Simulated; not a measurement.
We consider chalcopyrite AgInS₂, described by PBE (plane waves, PAW).

Run with plane-wave cutoff 520 eV, 8×8×8 k mesh, Fermi–Dirac smearing 0.01 eV, no spin polarisation, scalar-relativistic PAW data made under PBE.

Cell (relaxed at this level):

```
CELL_PARAMETERS angstrom
     -2.96348     2.96348     5.75087
      2.96348    -2.96348     5.75087
      2.96348     2.96348    -5.75087
ATOMIC_POSITIONS crystal
  In 0.25000 0.75000 0.50000
  In 0.50000 0.50000 0.00000
  Ag 0.00000 0.00000 0.00000
  Ag 0.75000 0.25000 0.50000
  S  0.61579 0.62500 0.49079
  S  0.37500 0.86579 0.99079
  S  0.13421 0.12500 0.50921
  S  0.87500 0.38421 0.00921
```

Task: Estimate the bulk modulus that the calculation returns.

Result: 
- bulk modulus: 52.5 GPa

Note: the bulk modulus is −V dP/dV from two relaxed cells at ±2 % in volume; the relaxation could not lower the start's symmetry, so the cell can be a saddle point above a distorted one; the volume lies 6 % above that of the published cell.

Spin–orbit coupling is not included.

The computed numbers hold no vibrational or temperature effects.

Cost on a shared machine: around 4 core-minutes (rough).
